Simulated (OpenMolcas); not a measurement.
**A workflow on BH3F− (SMILES [H][B-]([H])([H])F)**

Aim: a series of 16 runs (UHF/ANO-S-VDZ, CASSCF(8,8)/ANO-S-VDZ, MC-PDFT[ftrevPBE](8,8)/ANO-S-VDZ, CASPT2(8,8)/ANO-S-VDZ, CASPT2[IPEA 0](8,8)/ANO-S-VDZ, MC-PDFT[ftPBE](8,8)/ANO-S-VDZ, DMRG(8,8)/ANO-S-VDZ, RASSCF(8,10)/ANO-S-VDZ, and more) of BFH3. 

Program for the calculation: OpenMolcas 26.06.

### Step 1. The structure to begin with

The species is BH3F− (5 atoms), meant as a singlet with charge -1. As SMILES, `[H][B-]([H])([H])F`. The shape is that of a GFN2-xTB optimisation.

Bond lengths: B1–F2 1.447 Å, B1–H3 1.227 Å, B1–H4 1.228 Å, B1–H5 1.226 Å. Angles: F2–B1–H3 108.4°, F2–B1–H4 108.4°, F2–B1–H5 108.4°, H3–B1–H4 110.5°, H3–B1–H5 110.6°, H4–B1–H5 110.5°.

### Step 2. The energy at UHF/ANO-S-VDZ (scramble 0.25) (run 1)

Input file step1.inp:

```
&GATEWAY
Coord
5
angstrom
B       -0.000350       0.000360      -0.057130
F        0.012500      -0.020940       1.389230
H        1.160070       0.011720      -0.454270
H       -0.590550       1.012650      -0.424140
H       -0.581670      -1.003790      -0.453700
Basis
ANO-S-VDZ
Group
NoSym
&SEWARD
&SCF
UHF
Charge
-1
Scramble
0.25
PrOrbitals
1
```

The run is started by

```console
$ export MOLCAS_MEM=1860
$ pymolcas step1.inp > step1.log
```

Log:

```text
--- Start Module: gateway ---
[...]
--- Stop Module: gateway /rc=_RC_ALL_IS_WELL_ ---
--- Start Module: seward ---
[...]
      Basis functions           24
--- Stop Module: seward /rc=_RC_ALL_IS_WELL_ ---
--- Start Module: scf ---
[...]
       Convergence after  15 Iterations
[...]
::    Total SCF energy                               -125.8898581467
[...]
      Total spin, S                                     0.0000000000
[...]
      Total electronic charge=   18.000000
      Total            charge=   -1.000000
[...]
      Dipole Moment (debye):
      Origin of the operator (angstrom)=    0.0067   -0.0113    0.7394
                   X=  1.6576E-02               Y= -3.0355E-02               Z=  1.6238E+00           Total=  1.6241E+00
      Center of Charge (angstrom)
[...]
--- Stop Module: scf /rc=_RC_ALL_IS_WELL_ ---
[...]
```

It took 1.8 s on 1 thread of Arm Neoverse V2, shared host; peak memory 0.37 GiB.

### Step 3. The excited states at CASSCF(8,8)/ANO-S-VDZ (5 states averaged) (run 2)

Input file step2.input:

```
* BFH3 CASSCF

&gateway
 coord
 5
 angstrom
 B       -0.000350       0.000360      -0.057130
 F        0.012500      -0.020940       1.389230
 H        1.160070       0.011720      -0.454270
 H       -0.590550       1.012650      -0.424140
 H       -0.581670      -1.003790      -0.453700
 basis = ANO-S-VDZ
 group = NoSym

&seward

&rasscf
 fileorb = $CurrDir/step1.UnaOrb
 spin = 1
 nactel = 8 0 0
 inactive = 5
 ras2 = 8
 ciroot = 5 5 1
 orblisting = Few
 orbappear = Compact
```

The run is started by

```console
$ export MOLCAS_MEM=1860
$ pymolcas step2.input > step2.log
```

Log:

```text
--- Start Module: gateway ---
[...]
--- Stop Module: gateway /rc=_RC_ALL_IS_WELL_ ---
--- Start Module: seward ---
[...]
      Basis functions           24
--- Stop Module: seward /rc=_RC_ALL_IS_WELL_ ---
--- Start Module: rasscf ---
[...]
      Number of active orbitals                  8
[...]
      Spin quantum number                      0.0
[...]
      Active orbitals                            8
[...]
      Number of CSFs                          1764
[...]
      Number of root(s) required                 5
[...]
      Convergence after 57 iterations
[...]
      printout of CI-coefficients larger than  0.05 for root  1
      energy=    -125.930390
      conf/sym  11111111     Coeff  Weight
             1  22220000   0.98330 0.96689
             7  22u20d00   0.09606 0.00923
           106  ud2200ud   0.05104 0.00260
           117  02220002  -0.08190 0.00671
           153  uu2200dd   0.05570 0.00310
[...]
      Natural orbitals and occupation numbers for root  1
      sym 1:   1.976595   1.998776   1.982300   1.999799   0.000172   0.001026   0.017601   0.023730
      Natural orbitals and occupation numbers for root  2
      sym 1:   1.970837   1.969712   1.011888   1.998304   0.999335   0.001991   0.018925   0.029008
      Natural orbitals and occupation numbers for root  3
      sym 1:   1.975605   1.987023   1.929169   1.071340   0.928940   0.066967   0.016452   0.024504
      Natural orbitals and occupation numbers for root  4
      sym 1:   1.971223   1.972881   1.173281   1.934103   0.066865   0.836938   0.016964   0.027745
      Natural orbitals and occupation numbers for root  5
      sym 1:   1.976196   1.983015   1.999108   1.001333   0.001313   0.998753   0.016115   0.024167
      ************************************************************************************************************************
      *                                                    Final results                                                     *
[...]
::    RASSCF root number  1 Total energy:   -125.93038965
::    RASSCF root number  2 Total energy:   -125.68448451
::    RASSCF root number  3 Total energy:   -125.66856076
::    RASSCF root number  4 Total energy:   -125.66426735
::    RASSCF root number  5 Total energy:   -125.65788020
[...]
      Total electronic charge=   18.000000
      Total            charge=   -1.000000
[...]
      Dipole Moment (debye):
      Origin of the operator (angstrom)=    0.0067   -0.0113    0.7394
                   X=  2.5221E-01               Y= -4.9753E-01               Z=  9.7925E-01           Total=  1.1270E+00
      Center of Charge (angstrom)
[...]
--- Stop Module: rasscf /rc=_RC_ALL_IS_WELL_ ---
[...]
```

Wall time 8.7 s (1 thread of Arm Neoverse V2, shared host); peak memory 0.37 GiB.

The roots found:

| excited state | energy (eV) |
| --- | --- |
| 1 | 6.691 |
| 2 | 7.125 |
| 3 | 7.242 |
| 4 | 7.415 |

Runs 3 to 11 aren't shown in full; the table further down has their settings and results.

### Step 4. The energy at DMRG(8,8)/ANO-S-VDZ (bond dimension 128) (run 12)

Input file step12.inp:

```
* BFH3 DMRG-SCF
&GATEWAY
COORD
5
angstrom
B       -0.000350       0.000360      -0.057130
F        0.012500      -0.020940       1.389230
H        1.160070       0.011720      -0.454270
H       -0.590550       1.012650      -0.424140
H       -0.581670      -1.003790      -0.453700
BASIS=ANO-S-VDZ
GROUP=NoSym
&SEWARD
&RASSCF
FILEORB=$CurrDir/step2.RasOrb
SPIN=1
NACTEL=8 0 0
INACTIVE=5
RAS2=8
ORBLISTING=Few
ORBAPPEAR=Compact
DMRG
RGINPUT
nsweeps = 4
max_bond_dimension = 128
EndRG
```

The run is started by

```console
$ export MOLCAS_MEM=1860
$ pymolcas step12.inp > step12.log
```

Log:

```text
--- Start Module: gateway ---
[...]
--- Stop Module: gateway /rc=_RC_ALL_IS_WELL_ ---
--- Start Module: seward ---
[...]
      Basis functions           24
--- Stop Module: seward /rc=_RC_ALL_IS_WELL_ ---
--- Start Module: rasscf ---
[...]
      Number of active orbitals                  8
[...]
      Spin quantum number                      0.0
[...]
      Active orbitals                            8
[...]
      Jacobi-Davidson threshold                   0.100E-10
[...]
      Number of root(s) required                 1
[...]
 ###    WARNING: Large orbital rotation.                                     ###
 ###############################################################################
      Molecular orbital   3 of symmetry 1 MO space 1  weight is    0.383627
[...]
 ###    WARNING: Large orbital rotation.                                     ###
 ###############################################################################
      Molecular orbital   9 of symmetry 1 MO space 2  weight is    0.250902
[...]
      Convergence after 30 iterations
[...]
      Natural orbitals and occupation numbers for root  1
      sym 1:   1.978862   1.985062   1.975119   1.980016   0.019845   0.013574   0.022249   0.025274
      ************************************************************************************************************************
      *                                                    Final results                                                     *
[...]
::    RASSCF root number  1 Total energy:   -125.99561196
[...]
      Total electronic charge=   18.000000
      Total            charge=   -1.000000
[...]
      Dipole Moment (debye):
      Origin of the operator (angstrom)=    0.0067   -0.0113    0.7394
                   X= -4.3269E-02               Y=  7.2379E-02               Z=  1.7439E+00           Total=  1.7459E+00
      Center of Charge (angstrom)
[...]
--- Stop Module: rasscf /rc=_RC_ALL_IS_WELL_ ---
[...]
```

It took 60 s on 1 thread of Arm Neoverse V2, shared host; peak memory 0.37 GiB.

Runs 13 to 15 aren't shown in full; the table further down has their settings and results.

### Step 5. A structure relaxation at CASSCF(8,8)/ANO-S-VDZ (run 16)

Input file step16.input:

```
* BFH3 CASSCF

&GATEWAY
 COORD
 5
 angstrom
 B       -0.000350       0.000360      -0.057130
 F        0.012500      -0.020940       1.389230
 H        1.160070       0.011720      -0.454270
 H       -0.590550       1.012650      -0.424140
 H       -0.581670      -1.003790      -0.453700
 BASIS = ANO-S-VDZ
 GROUP = NoSym
>>> COPY $CurrDir/step2.RasOrb $Project.RasOrb
>>> EXPORT MOLCAS_MAXITER=40
>>> Do While

&SEWARD

&RASSCF
 FILEORB = $Project.RasOrb
 SPIN = 1
 NACTEL = 8 0 0
 INACTIVE = 5
 RAS2 = 8
 ORBLISTING = Nothing
 ORBAPPEAR = Compact

&SLAPAF
>>> EndDo
```

The run is started by

```console
$ export MOLCAS_MEM=1860
$ pymolcas step16.input > step16.log
```

Log:

```text
--- Start Module: gateway ---
[...]
--- Stop Module: gateway /rc=_RC_ALL_IS_WELL_ ---
[...]
      Basis functions           24
[...]
      Number of active orbitals                  8
[...]
      Spin quantum number                      0.0
[...]
      Active orbitals                            8
[...]
      Number of CSFs                          1764
[...]
      Number of root(s) required                 1
[...]
 ###    WARNING: Large orbital rotation.                                     ###
 ###############################################################################
      Molecular orbital   3 of symmetry 1 MO space 1  weight is    0.389791
[...]
      Convergence after 30 iterations
[...]
      printout of CI-coefficients larger than  0.05 for root  1
      energy=    -125.995612
      conf/sym  11111111     Coeff  Weight
             1  22220000  -0.98004 0.96048
            18  22202000   0.05737 0.00329
            54  u22du00d  -0.05098 0.00260
           117  02220002   0.06573 0.00432
           133  u22ud00d  -0.05534 0.00306
      Natural orbitals and occupation numbers for root  1
      sym 1:   1.975118   1.985062   1.978862   1.980016   0.019845   0.013574   0.022249   0.025274
      ************************************************************************************************************************
      *                                                    Final results                                                     *
[...]
::    RASSCF root number  1 Total energy:   -125.99561196
[...]
 *              Molecular gradients               *
 **************************************************
  Irreducible representation: a
 ------------------------------------------------------------------------------------------
                              X                       Y                       Z
 ------------------------------------------------------------------------------------------
  B1               -2.85960279823084E-03    4.69397413389668E-03    5.07323077454247E-02
  F2               -6.31540978398543E-04    1.04821558994117E-03   -7.20775017582431E-02
  H3               -9.27883732012091E-03    7.44463653246548E-05    6.51999481490062E-03
  H4                8.19259176122045E-03   -1.40382534863797E-02    8.26048394051337E-03
  H5                4.57738933552942E-03    8.22161739721539E-03    6.56471525740132E-03
 ------------------------------------------------------------------------------------------
[...]
--- Start Module: slapaf ---
[...]
--- Stop Module: slapaf /rc=_RC_INVOKED_OTHER_MODULE_ ---
--- Start Module: last_energy ---
[...]
      Convergence after  4 iterations
[...]
      Natural orbitals and occupation numbers for root  1
      sym 1:   1.970976   1.982782   1.977743   1.979013   0.020831   0.015554   0.023392   0.029710
      ************************************************************************************************************************
      *                                                    Final results                                                     *
[...]
::    RASSCF root number  1 Total energy:   -126.00579144
[...]
      Total electronic charge=   18.000000
      Total            charge=   -1.000000
[...]
      Dipole Moment (debye):
      Origin of the operator (angstrom)=    0.0089   -0.0150    0.7912
                   X= -1.1174E-02               Y=  1.9637E-02               Z=  1.1033E+00           Total=  1.1035E+00
      Center of Charge (angstrom)
[...]
--- Stop Module: last_energy /rc=_RC_ALL_IS_WELL_ ---
[...]
```

Run time: 19 s. Hardware: 1 thread of Arm Neoverse V2, shared host; peak memory 0.37 GiB.

Steps, from the record of the run:

| step | energy from the first frame kept (eV) | largest force (eV/Å) |
| --- | --- | --- |
| 0 | 0.0000 | 3.7069 |
| 1 | -0.1913 | 1.7074 |
| 2 | -0.2611 | 0.3598 |
| 3 | -0.2732 | 0.3066 |
| 4 | -0.2766 | 0.1256 |
| 5 | -0.2765 | 0.0695 |
| 6 | -0.2770 | 0.0106 |
| 7 | -0.2770 | 0.0087 |
| 8 | -0.2770 | 0.0020 |

After the run. Bond lengths: B1–F2 1.607 Å, B1–H3 1.242 Å, B1–H4 1.266 Å, B1–H5 1.242 Å. Angles: F2–B1–H3 107.3°, F2–B1–H4 107.2°, F2–B1–H5 107.3°, H3–B1–H4 111.5°, H3–B1–H5 111.7°, H4–B1–H5 111.5°.

### Step 6. All runs side by side

| run | level | task | scramble | active rule | partner | energy (Eh) | wall time |
| --- | --- | --- | --- | --- | --- | --- | --- |
| 1 | UHF/ANO-S-VDZ (scramble 0.25) | energy | 0.25 | – | base | -125.889858 | 1.8 s |
| 2 | CASSCF(8,8)/ANO-S-VDZ (5 states averaged) | excited | – | frontier window | base | -125.930390 | 8.7 s |
| 3 | MC-PDFT[ftrevPBE](8,8)/ANO-S-VDZ (5 states averaged) | excited | – | frontier window | base | -126.534376 | 4.5 s |
| 4 | CASPT2(8,8)/ANO-S-VDZ (casscf solver Tight, ipea shift 0.25 Eh, pt2 variant MS, 5 states averaged) | excited | – | frontier window | base | -126.064601 | 8.1 s |
| 5 | CASPT2[IPEA 0](8,8)/ANO-S-VDZ (ipea shift 0 Eh, pt2 variant SS, real shift 0.1 Eh) | energy | – | frontier window | rattled | -126.070142 | 3.9 s |
| 6 | CASPT2(8,8)/ANO-S-VDZ (ipea shift 0.25 Eh, pt2 variant RMS, 5 states averaged, sigma2 shift 0.3) | excited | – | frontier window | base | -126.064546 | 8.1 s |
| 7 | CASSCF(8,8)/ANO-S-VDZ (PCM ethylether, 5 states averaged) | excited | – | frontier window | base | -126.013184 | 9.9 s |
| 8 | CASPT2[IPEA 0](8,8)/ANO-S-VDZ (ipea shift 0 Eh, pt2 variant SS, 5 states averaged) | excited | – | frontier window | base | -126.065248 | 7.5 s |
| 9 | MC-PDFT[ftPBE](8,8)/ANO-S-VDZ (5 states averaged) | excited | – | frontier window | base | -126.425717 | 4.5 s |
| 10 | CASSCF(8,8)/ANO-S-VDZ (root 2, 5 states averaged) | optimise | – | frontier window | base | -125.710101 | 1.9 min |
| 11 | CASPT2[IPEA 0](8,8)/ANO-S-VDZ (fock type G3, ipea shift 0 Eh, pt2 variant MS, 5 states averaged) | excited | – | frontier window | base | -126.065304 | 8.4 s |
| 12 | DMRG(8,8)/ANO-S-VDZ (bond dimension 128) | energy | – | frontier window | base | -125.995612 | 60 s |
| 13 | RASSCF(8,10)/ANO-S-VDZ (5 states averaged) | excited | – | frontier window | base | timeout | 3.2 min |
| 14 | CASSCF(8,8)/ANO-S-VDZ (root 2, 5 states averaged) | gradient | – | frontier window | base | -125.684485 | 4.5 s |
| 15 | MC-PDFT[ftLSDA](8,8)/ANO-S-VDZ (5 states averaged) | excited | – | frontier window | triplet | -125.736192 | 9.6 s |
| 16 | CASSCF(8,8)/ANO-S-VDZ | optimise | – | frontier window | base | -126.005791 | 19 s |

### Step 7. Results

```
                                              quantity          value
run 16, CASSCF(8,8)/ANO-S-VDZ: total energy at the end  -126.00579 Eh
      energy change from gas to solvent at fixed shape      -2.253 eV
```

What this shows: The solvent model (PCM, ethylether) lowers the energy by 2.25 eV (−217 kJ/mol) at the same shape. It holds the electrostatic part alone, without cavity or dispersion terms. All runs together took 7.7 min, the longest 3.2 min. 1 of the 16 runs gave no usable result.
